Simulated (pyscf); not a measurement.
Routes from HB=NH + ammonia (NH₃)

Candidate steps break at most two bonds and form at most two. Each was searched with GFN2-xTB (tblite) first. Structures and frequencies: ωB97X-D3(BJ)/def2-SVP in PySCF. Correlated levels are frozen-core, on RHF or UHF. ΔMP2 is the change of the MP2 total energy from the triple- to the quadruple-zeta basis. Energies: CCSD(T)/def2-TZVPP + ΔMP2(QZVPP), kcal/mol, from the separated reactants, singlet surface; ΔG‡ with ideal gas, 1 atm, RRHO with modes under 100 cm⁻¹ raised to 100, one conformer, R ln 2 for chiral ones without a mode under 150 cm⁻¹.

```json
[
 {"products": "H₂N–BH–NH₂", "type": "addition across a multiple bond or ene-type step", "ΔE‡": "5.6", "ΔE": "-53.9", "ΔG‡ 298 K": "15.0", "ΔG‡ 900 K": "36.3", "ν‡ (cm⁻¹)": "1567i"},
 {"products": "H₂B–NH–NH₂", "type": "addition across a multiple bond or ene-type step", "ΔE‡": "102.6", "ΔE": "+8.3", "ΔG‡ 298 K": "109.3", "ΔG‡ 900 K": "128.2", "ν‡ (cm⁻¹)": "1260i"}
]
```

Row 1: On the reactant side the descent ends in an adduct with a B–N contact, 9.9 kcal/mol under the separated species and 13.0 kcal/mol under the saddle at ωB97X-D3(BJ)/def2-TZVP. On the product side the descent ends in a less stable geometry of H₂N–BH–NH₂ (without frequencies, so perhaps a saddle for turning an amino group and no true minimum), 14.2 kcal/mol over the lowest minimum found and 46.8 kcal/mol under the saddle at ωB97X-D3(BJ). 

Plain bond fissions and candidates not yet searched are not listed, and one of them may be faster. Each barrier is that of the saddle found; lower ones may exist. The restricted solution at the saddle of row 2 is unstable towards spin polarisation, so biradical character is likely there and its single-reference barrier is less safe. The CCSD(T) − MP2 part came from the unnamed code, without density fitting, on the same reference. The largest closed-shell T1 diagnostic is 0.044, which may signal static correlation.
